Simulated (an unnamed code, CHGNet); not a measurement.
For PtS (P4₂/mmc, No. 131), the machine-learned potential CHGNet 0.3.0 (trained on PBE and PBE+U data) gives:

* **lattice constant a**: 3.513 Å
* **c axis length**: 6.162 Å

Problem. What does r²SCAN (PAW; the unnamed code) give for the same quantities?

Solution. 
- lattice constant a: 3.495 Å (decreases by 0.5 %)
- lattice parameter c: 6.111 Å (drops by 0.8 %)

Changes are worked out from the printed values.

Unless a cell is named, each level is at its own relaxed cell (CHGNet 0.3.0 19.02, r²SCAN 18.67 Å³/atom).

Levels without +SOC leave out spin–orbit coupling, which shifts energies and cells of such heavy elements.

The unnamed code's density-functional and Hartree–Fock values are scalar-relativistic unless marked +SOC, with PAW data made under PBE.
